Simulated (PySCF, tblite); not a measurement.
Isomers of [C5H10O]+ (charge +1 and doublet state), one GFN2-xTB conformer each. Single-point energies are computed at B3LYP/pcH-1 (PySCF, gas phase, no added dispersion term), electronic only. GFN2-xTB treats the open shell by occupation alone, and not every SCF solution was tested for stability.

```tsv
SMILES	GFN2-xTB relative energy (kJ/mol)
[CH2+][CH]OC(C)C	29.2
[CH2+][C](C)OCC	0.0
```

Conformers: `[CH2+:1][CH:2][O:3][CH:4]([CH3:5])[CH3:6]` (charge +1 and doublet state) with H–C1–C2–O3 180° and 0°, C1–C2–O3–C4 180°, C2–O3–C4–C5 -121°; `[CH2+:1][C:2]([CH3:3])[O:4][CH2:5][CH3:6]` (charge +1 and doublet state) with H–C1–C2–C3 180° and 0°, C1–C2–O4–C5 180°, C2–O4–C5–C6 180°.

**Question.** What does B3LYP/pcH-1 give for the same structures?

**Answer.** 
| SMILES | B3LYP/pcH-1 E (Eh) | B3LYP/pcH-1 (kJ/mol) | GFN2-xTB (kJ/mol) | point group |
| --- | --- | --- | --- | --- |
| [CH2+][C](C)OCC | -271.47867 | 0.0 | 0.0 | Cs |
| [CH2+][CH]OC(C)C | -271.46901 | 25.4 | 29.2 | Cs |

Both levels put the same isomer lowest. 

**Question.** What happens when harmonic zero-point energies from GFN2-xTB frequencies are added?

**Answer.** 
```csv
SMILES,ZPE (kJ/mol),electronic (kJ/mol),with ZPE (kJ/mol)
[CH2+][C](C)OCC,353.2,0.0,0.0
[CH2+][CH]OC(C)C,354.5,25.4,26.6
```

The zero-point energies span 1.3 kJ/mol. The order is unchanged.

Wall time of the runs with 16 atoms in the input: PySCF (2 runs), 45 to 53 s each. They ran on one thread of Arm Neoverse V2. Each time covers all that its run computed. The hosts were shared with other jobs.
